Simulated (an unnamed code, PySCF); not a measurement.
Molecule: CBF$_{2}$O, charge 0, multiplicity 2. SMILES: O=[C]B(F)F
Geometry: optimised at B3LYP-D3(BJ)/def2-TZVP (unnamed code).

Wanted: enthalpy of formation at 298 K, in kcal/mol. Terms: valence correlation only; spin-orbit terms left out; UHF or UKS for open shells; 6-31G* and kin with 6d, 5d where marked; non-relativistic; dispersion terms only where a functional's name holds one. Basis-set limits of correlation are two-point, X^-3; Hartree-Fock from the larger set. The bracket is a focal-point correction in the basis named. First-principles rows: single points at B3LYP-D3(BJ) geometries (unnamed code), with unscaled harmonic terms from B3LYP/6-31G* (unnamed code) at its own minima, enthalpies of formation by atomisation with measured atoms.

| species | coefficient | E at M06-2X/6-31G* (5d) (PySCF), Eh | E at PBE/def2-TZVPD (unnamed code), Eh | H(298 K) - E, kcal/mol |
|---|---|---|---|---|
| O=[C]B(F)F | +1 | -337.80428 | -337.73774 | 14.21 |
| B atom | -1 | -24.63917 | -24.61015 | - |
| C atom | -1 | -37.82757 | -37.79605 | - |
| F atom | -2 | -99.68153 | -99.67049 | - |
| O atom | -1 | -75.03133 | -75.01069 | - |

The atoms take no thermal term, since their enthalpies of formation at 0 K are used: the result is the sum of coefficient times E, plus the molecule's thermal term, plus number times (enthalpy of formation minus H(298) - H(0)) over the atoms. Measured values of the atoms (G2/97 table in ASE), kcal/mol:

```
atom  number  enthalpy of formation of the gas at 0 K  H(298) - H(0) of the element's standard state
----  ------  ---------------------------------------  ---------------------------------------------
B          1                                   136.20                                           0.29
C          1                                   169.98                                           0.25
F          2                                    18.47                                           1.05
O          1                                    58.99                                           1.04
```

Coupled cluster (unnamed code) is a level with limits of its own, used here on species with T1 under 0.025 (0.045 for open shells) and stable references: RI-MP2/CBS(cc-pVTZ,cc-pVQZ)+[CCSD(T)-MP2]/cc-pVTZ. Value to compare with, RI-MP2/CBS(cc-pVTZ,cc-pVQZ)+[CCSD(T)-MP2]/cc-pVTZ (unnamed code): -168.0 kcal/mol. 1 Eh = 627.5095 kcal/mol.

Question: Compute it at each level from the table, and compare with RI-MP2/CBS(cc-pVTZ,cc-pVQZ)+[CCSD(T)-MP2]/cc-pVTZ (unnamed code).

Answer: 
- M06-2X/6-31G* (5d): the sum of coefficient times E is -0.94315 Eh, or -591.84 kcal/mol; the thermal terms add 14.21; the atoms' measured terms add 398.43. Result: -179.2 kcal/mol. Its difference against RI-MP2/CBS(cc-pVTZ,cc-pVQZ)+[CCSD(T)-MP2]/cc-pVTZ (unnamed code) is -11.2 kcal/mol.
- PBE/def2-TZVPD: the sum of coefficient times E is -0.97987 Eh, or -614.88 kcal/mol; the thermal terms add 14.21; the atoms' measured terms add 398.43. Result: -202.2 kcal/mol. Its difference against RI-MP2/CBS(cc-pVTZ,cc-pVQZ)+[CCSD(T)-MP2]/cc-pVTZ (unnamed code) is -34.2 kcal/mol.
